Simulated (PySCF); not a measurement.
# One shape, several levels: C4H8O2 (1,4-dioxane)

Wanted: a comparison of 4 runs (HF/3-21G, B3LYP/6-31G*, TPSSh/def2-SVP, MP2/6-31+G*) of C4H8O2 (1,4-dioxane). 

The results are computed with PySCF 2.14.0.

**1. The molecule**

The species is C4H8O2 (14 atoms), meant as a singlet with charge 0. As SMILES, `C1COCCO1`. The coordinates come from a PBE0-D4/def2-TZVP relaxation. The six-membered ring is boat-like, not the chair, which as a rule lies lower.

Bond lengths: C1–C2 1.509 Å, C2–O3 1.415 Å, O3–C4 1.415 Å, C4–C5 1.509 Å, C1–O6 1.415 Å, C5–O6 1.415 Å, C1–H7 1.099 Å, C1–H8 1.093 Å, C2–H9 1.099 Å, C2–H10 1.093 Å, C4–H11 1.093 Å, C4–H12 1.099 Å, C5–H13 1.099 Å, C5–H14 1.093 Å. Some angles: C1–C2–O3 111.8°, C2–C1–O6 111.8°, C2–O3–C4 113.2°, O3–C4–C5 111.8°, C4–C5–O6 111.8°, C1–O6–C5 113.2°, C1–C2–H9 109.6°, C1–C2–H10 110.1°, O3–C2–H9 110.2°, O3–C2–H10 107.4°.

**2. Energy and gradient at HF/3-21G (run 1)**

geometry.xyz

```xyz
14

C     -0.755110     0.429840     1.042560
C      0.745370     0.276440     1.099920
O      1.198590    -0.767220     0.258360
C      0.360900    -0.984650    -0.861440
C     -0.351150     0.278370    -1.281020
O     -1.198450     0.767440    -0.258360
H     -1.233510    -0.501870     1.375790
H     -1.077050     1.229830     1.714480
H      1.223490     1.225060     0.817880
H      1.059510     0.033660     2.118500
H      0.993260    -1.347710    -1.675930
H     -0.377950    -1.766340    -0.635500
H      0.387970     1.043080    -1.558370
H     -0.975870     0.084070    -2.156860
```

input.py

```python
import pyscf.grad
from pyscf import gto, scf

mol = gto.M(
    atom='geometry.xyz',
    basis='3-21g',
    spin=0,
    verbose=3,
    max_memory=1860,
)

calc0 = scf.RHF(mol)
calc0.conv_tol = 1e-10
calc0.kernel()
if not calc0.converged:
    calc0 = calc0.newton().run(calc0.mo_coeff, calc0.mo_occ)

e_tot = calc0.e_tot
print('E(%s) = %.9f' % ('HF', e_tot))
grad = calc0.Gradients().kernel()
dip = calc0.dip_moment()
pop, q = calc0.mulliken_pop()
```

The run is started by

```bash
$ OMP_NUM_THREADS=1 python input.py
```

Log:

```text
converged SCF energy = -304.116631238302
E(HF) = -304.116631238
--------------- RHF gradients ---------------
         x                y                z
0 C     0.0144906256     0.0011619313    -0.0306678937
1 C    -0.0142396306    -0.0192430796    -0.0241414881
2 O    -0.0123892916     0.0079378897    -0.0026693844
3 C     0.0044151533     0.0254701421     0.0219669965
4 C    -0.0046618647    -0.0074117292     0.0328217431
5 O     0.0123893674    -0.0079262505     0.0026760419
6 H    -0.0053935369    -0.0079291976     0.0030186618
7 H    -0.0028142935     0.0066559445     0.0045226771
8 H     0.0053918862     0.0081959373    -0.0022382376
9 H     0.0027444828    -0.0026463117     0.0076259986
10 H     0.0056154877    -0.0026976217    -0.0058068513
11 H    -0.0058383538    -0.0079034137     0.0021500902
12 H     0.0058460557     0.0076482979    -0.0029312058
13 H    -0.0055560876    -0.0013125387    -0.0063271483
----------------------------------------------
Dipole moment(X, Y, Z, Debye): -0.00038, -0.00064, -0.00006
 ** Mulliken pop  **
pop of  0 C 1s            1.98860
pop of  0 C 2s            0.36224
pop of  0 C 3s            1.00449
pop of  0 C 2px           0.55956
pop of  0 C 2py           0.56873
pop of  0 C 2pz           0.45226
pop of  0 C 3px           0.33015
pop of  0 C 3py           0.55695
pop of  0 C 3pz           0.27466
pop of  1 C 1s            1.98860
pop of  1 C 2s            0.36224
pop of  1 C 3s            1.00447
pop of  1 C 2px           0.55894
pop of  1 C 2py           0.49833
pop of  1 C 2pz           0.52328
pop of  1 C 3px           0.32887
pop of  1 C 3py           0.37437
pop of  1 C 3pz           0.45850
pop of  2 O 1s            1.98639
pop of  2 O 2s            0.40798
pop of  2 O 3s            1.51723
pop of  2 O 2px           0.74366
pop of  2 O 2py           0.72401
pop of  2 O 2pz           0.63393
pop of  2 O 3px           0.95458
pop of  2 O 3py           0.90465
pop of  2 O 3pz           0.79152
pop of  3 C 1s            1.98860
pop of  3 C 2s            0.36224
pop of  3 C 3s            1.00450
pop of  3 C 2px           0.53062
pop of  3 C 2py           0.56607
pop of  3 C 2pz           0.48386
pop of  3 C 3px           0.41829
pop of  3 C 3py           0.39270
pop of  3 C 3pz           0.35078
pop of  4 C 1s            1.98860
pop of  4 C 2s            0.36224
pop of  4 C 3s            1.00449
pop of  4 C 2px           0.52945
pop of  4 C 2py           0.55361
pop of  4 C 2pz           0.49747
pop of  4 C 3px           0.41540
pop of  4 C 3py           0.38127
pop of  4 C 3pz           0.36509
pop of  5 O 1s            1.98639
pop of  5 O 2s            0.40798
pop of  5 O 3s            1.51723
pop of  5 O 2px           0.74277
pop of  5 O 2py           0.81939
pop of  5 O 2pz           0.53943
pop of  5 O 3px           0.95366
pop of  5 O 3py           1.00150
pop of  5 O 3pz           0.69559
pop of  6 H 1s            0.47845
pop of  6 H 2s            0.31570
pop of  7 H 1s            0.47841
pop of  7 H 2s            0.29784
pop of  8 H 1s            0.47844
pop of  8 H 2s            0.31571
pop of  9 H 1s            0.47841
pop of  9 H 2s            0.29787
pop of  10 H 1s           0.47842
pop of  10 H 2s           0.29783
pop of  11 H 1s           0.47845
pop of  11 H 2s           0.31569
pop of  12 H 1s           0.47845
pop of  12 H 2s           0.31569
pop of  13 H 1s           0.47841
pop of  13 H 2s           0.29786
 ** Mulliken atomic charges  **
charge of    0C =     -0.09764
charge of    1C =     -0.09760
charge of    2O =     -0.66394
charge of    3C =     -0.09765
charge of    4C =     -0.09762
charge of    5O =     -0.66394
charge of    6H =      0.20584
charge of    7H =      0.22376
charge of    8H =      0.20584
charge of    9H =      0.22373
charge of   10H =      0.22376
charge of   11H =      0.20586
charge of   12H =      0.20587
charge of   13H =      0.22373
```

Wall time 8.1 s (1 thread of Intel Xeon at 2.50GHz (Skylake/Cascade Lake), shared host); peak memory 0.14 GiB.

**3. Energy and gradient at B3LYP/6-31G(d) (Cartesian functions) (run 2)**

job.py

```python
import pyscf.grad
from pyscf import gto, dft

mol = gto.Mole()
mol.atom = [
    ('C', (-0.755110, 0.429840, 1.042560)),
    ('C', (0.745370, 0.276440, 1.099920)),
    ('O', (1.198590, -0.767220, 0.258360)),
    ('C', (0.360900, -0.984650, -0.861440)),
    ('C', (-0.351150, 0.278370, -1.281020)),
    ('O', (-1.198450, 0.767440, -0.258360)),
    ('H', (-1.233510, -0.501870, 1.375790)),
    ('H', (-1.077050, 1.229830, 1.714480)),
    ('H', (1.223490, 1.225060, 0.817880)),
    ('H', (1.059510, 0.033660, 2.118500)),
    ('H', (0.993260, -1.347710, -1.675930)),
    ('H', (-0.377950, -1.766340, -0.635500)),
    ('H', (0.387970, 1.043080, -1.558370)),
    ('H', (-0.975870, 0.084070, -2.156860)),
]
mol.charge = 0
mol.cart = True
mol.spin = 0
mol.max_memory = 1860
mol.verbose = 3
mol.basis = '6-31g*'
mol.build()

ks = dft.RKS(mol, xc='b3lyp')
ks.conv_tol = 1e-10
ks.grids.level = 5
ks.kernel()
if not ks.converged:
    ks = ks.newton().run(ks.mo_coeff, ks.mo_occ)

etot = ks.e_tot
print(f'total energy: {etot:.8f} hartree')
grad = ks.Gradients().kernel()
ks.analyze()
```

The run is started by

```bash
$ OMP_NUM_THREADS=1 python job.py
```

Log:

```text
converged SCF energy = -307.646383692256
[... 16 lines left out ...]
MO #7   energy= -1.05489940473235  occ= 2
[... 8 lines left out ...]
MO #16  energy= -0.429945223367611 occ= 2
[... 8 lines left out ...]
MO #25  energy= 0.0880322105718827 occ= 0
[... 8 lines left out ...]
MO #34  energy= 0.194639384092483  occ= 0
[... 8 lines left out ...]
MO #43  energy= 0.572657870718516  occ= 0
[... 8 lines left out ...]
MO #52  energy= 0.830953217832402  occ= 0
[... 8 lines left out ...]
MO #61  energy= 1.05777847859711   occ= 0
[... 8 lines left out ...]
MO #70  energy= 1.46638877504845   occ= 0
[... 8 lines left out ...]
MO #79  energy= 1.94695591770371   occ= 0
[... 8 lines left out ...]
MO #88  energy= 2.32358002442745   occ= 0
[... 8 lines left out ...]
MO #97  energy= 2.7679958047076    occ= 0
[... 8 lines left out ...]
MO #106 energy= 4.58095627319072   occ= 0
[... 15 lines left out ...]
Dipole moment(X, Y, Z, Debye): -0.00028, -0.00051, -0.00010
```

Run time: 96 s. Hardware: 1 thread of Intel Xeon at 2.50GHz (Skylake/Cascade Lake), shared host; peak memory 1.1 GiB.

Run 3 isn't shown in full; the table further down has it.

**4. Energy and gradient at MP2/6-31+G(d) (spherical functions) (run 4)**

run.py

```python
import pyscf.grad
from pyscf import gto, mp

mol = gto.M(
    atom=[
    ('C', (-0.755110, 0.429840, 1.042560)),
    ('C', (0.745370, 0.276440, 1.099920)),
    ('O', (1.198590, -0.767220, 0.258360)),
    ('C', (0.360900, -0.984650, -0.861440)),
    ('C', (-0.351150, 0.278370, -1.281020)),
    ('O', (-1.198450, 0.767440, -0.258360)),
    ('H', (-1.233510, -0.501870, 1.375790)),
    ('H', (-1.077050, 1.229830, 1.714480)),
    ('H', (1.223490, 1.225060, 0.817880)),
    ('H', (1.059510, 0.033660, 2.118500)),
    ('H', (0.993260, -1.347710, -1.675930)),
    ('H', (-0.377950, -1.766340, -0.635500)),
    ('H', (0.387970, 1.043080, -1.558370)),
    ('H', (-0.975870, 0.084070, -2.156860)),
],
    max_memory=1860,
    basis='6-31+g*',
    verbose=4,
    spin=0,
    charge=0,
)

mf = mol.RHF()
mf.conv_tol = 1e-10
mf.kernel()
if not mf.converged:
    mf = mf.newton().run(mf.mo_coeff, mf.mo_occ)

pt = mp.MP2(mf, frozen=6).run()
energy = pt.e_tot
print(f'total energy: {energy:.8f} hartree')
grad = pt.Gradients().kernel()
dip = mf.dip_moment()
pop, q = mf.mulliken_pop()
```

The run is started by

```bash
$ OMP_NUM_THREADS=1 python run.py
```

Log:

```text
PySCF version 2.14.0

[... 68 lines left out ...]
converged SCF energy = -305.820411597352
[... 8 lines left out ...]
total energy: -306.69049692 hartree
[... 8 lines left out ...]
Dipole moment(X, Y, Z, Debye): -0.00034, -0.00062, -0.00008
[... 100 lines left out ...]
pop of  5 O 3pz           0.46714
pop of  5 O 4px          -0.01264
pop of  5 O 4py          -0.00746
pop of  5 O 4pz          -0.07720
pop of  5 O 3dxy          0.00462
pop of  5 O 3dyz          0.00644
pop of  5 O 3dz^2         0.00509
pop of  5 O 3dxz          0.01121
pop of  5 O 3dx2-y2       0.00298
pop of  6 H 1s            0.53412
pop of  6 H 2s            0.27522
pop of  7 H 1s            0.53198
pop of  7 H 2s            0.26783
pop of  8 H 1s            0.53412
pop of  8 H 2s            0.27522
pop of  9 H 1s            0.53198
pop of  9 H 2s            0.26785
pop of  10 H 1s           0.53198
pop of  10 H 2s           0.26783
pop of  11 H 1s           0.53412
pop of  11 H 2s           0.27520
pop of  12 H 1s           0.53412
pop of  12 H 2s           0.27520
pop of  13 H 1s           0.53198
pop of  13 H 2s           0.26785
 ** Mulliken atomic charges  **
charge of    0C =     -0.15862
charge of    1C =     -0.15870
charge of    2O =     -0.46438
charge of    3C =     -0.15864
charge of    4C =     -0.15871
charge of    5O =     -0.46439
charge of    6H =      0.19066
charge of    7H =      0.20019
charge of    8H =      0.19067
charge of    9H =      0.20017
charge of   10H =      0.20019
charge of   11H =      0.19068
charge of   12H =      0.19069
charge of   13H =      0.20017
```

Run time: 1.8 min. Hardware: 1 thread of Intel Xeon at 2.50GHz (Skylake/Cascade Lake), shared host; peak memory 1.3 GiB.

**5. The series**

```tsv
run	level	Cartesian functions	integration grid	energy (Eh)	dipole moment (D) of the reference	HOMO energy (eV)	LUMO energy (eV)	wall time
1	HF/3-21G	no	–	-304.116631	0.00	-10.69	6.93	8.1 s
2	B3LYP/6-31G* (Cartesian functions)	yes	5	-307.646384	0.00	-6.63	2.40	96 s
3	TPSSh/def2-SVP	no	5	-307.437785	0.00	-6.17	1.54	2.9 min
4	MP2/6-31+G* (spherical functions)	no	–	-306.690497	0.00	-11.09	2.20	1.8 min
```

**6. Results**

| quantity | value |
| --- | --- |
| run 4: total energy | -306.69050 Eh |
| run 4: dipole moment (Hartree–Fock density) | 0.00 D |
| run 4: HOMO energy (Hartree–Fock orbitals) | -11.09 eV |
| run 4: LUMO energy (Hartree–Fock orbitals) | 2.20 eV |
| run 4: HOMO–LUMO gap (Hartree–Fock orbitals) | 13.29 eV |
| run 4: correlation energy (6 core orbitals frozen) | -870.1 mEh |
| run 4: largest force on an atom | 0.715 eV/Å |

In words: Over runs 1, 2, 3 the HOMO–LUMO gap runs from 7.71 eV (TPSSh/def2-SVP) to 17.62 eV (HF/3-21G). The two ends differ in method and basis. Totals of different functionals can't be ranked against each other. All runs together took 6.4 min, the longest 2.9 min.
